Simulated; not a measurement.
in.yaml

```yaml
crystal:
  periodic: [false, false, false]
  atoms:
    - {symbol: H, position_ang: [0.000000, 0.000000, -1.669021]}
    - {symbol: H, position_ang: [0.000000, 0.000000, -0.851021]}
    - {symbol: N, position_ang: [0.000000, 0.000000, 1.840063]}
    - {symbol: C, position_ang: [0.000000, 0.000000, 0.679979]}
basis:
  gaussian: {orbitals: cc-pVDZ}
magnetization: {spin_polarized: false, initial_magnetization: 1}
correlation: {method: fic_mrcisd_q, electrons: outside_noble_gas, active_space: {window: {electrons: 3, orbitals: 3}}}
```

```sh
$ dft run in.yaml --threads 1 --pin off --events-out ev --progress --plain --max-ram 2393MiB
```

Log:

```
357 factors; integrals over basis functions are off by at most 9.2e-4 eV
mean field evaluation 1: about -2537.0748 eV, gradient 2.4e1 eV
mean field evaluation 2: about -2537.0780 eV, gradient 2.4e1 eV
mean field evaluation 4: about -2538.7783 eV, gradient 4.6e0 eV
mean field evaluation 8: about -2539.0192 eV, gradient 6.7e-2 eV
mean field evaluation 16: about -2537.8294 eV, gradient 3.6e-2 eV
mean field evaluation 32: about -2537.8292 eV, gradient 1.2e-5 eV
mean field -2539.01931873 eV, -93.3072389540 hartree, gradient 1.5e-6 eV, S^2 0.750000; 5 other end points of the search recorded, 0 dependent functions left out
reference -2539.01931873 eV, -93.3072389540 hartree; 8, 7 occupied and 30, 31 virtual orbitals, 357 factors
state -2539.88241655 eV, -93.3389572142 hartree
contracted CI cycle   1: correlation 0.00000000 eV, 0.0000000000 hartree, residual 2.50e1 eV
contracted CI cycle   2: correlation -6.94319475 eV, -0.2551577008 hartree, residual 5.12e0 eV
contracted CI cycle   3: correlation -7.30628654 eV, -0.2685010780 hartree, residual 1.36e0 eV
contracted CI cycle   4: correlation -7.33658088 eV, -0.2696143744 hartree, residual 4.59e-1 eV
contracted CI cycle   5: correlation -7.34069241 eV, -0.2697654703 hartree, residual 2.08e-1 eV
contracted CI cycle   6: correlation -7.34147593 eV, -0.2697942642 hartree, residual 8.32e-2 eV
contracted CI cycle   7: correlation -7.34163321 eV, -0.2698000442 hartree, residual 3.42e-2 eV
contracted CI cycle   8: correlation -7.34165761 eV, -0.2698009407 hartree, residual 1.19e-2 eV
contracted CI cycle   9: correlation -7.34166001 eV, -0.2698010290 hartree, residual 3.62e-3 eV
contracted CI cycle  10: correlation -7.34166022 eV, -0.2698010368 hartree, residual 1.09e-3 eV
state -2539.88241655 eV, -93.3389572142 hartree; corrected -2548.07609841 eV, -93.6400694684 hartree
Total energy: -2548.07609841 eV, -93.6400694684 hartree
```

Natural occupations: 1.9217 1.0000 0.0783.

For the same geometry and basis RCCSDT(Q) lies 211.0 meV lower.

Ran on 1 thread of Intel Xeon 6975P-C, shared host: 1.5 s wall, 0.14 GiB peak host memory.
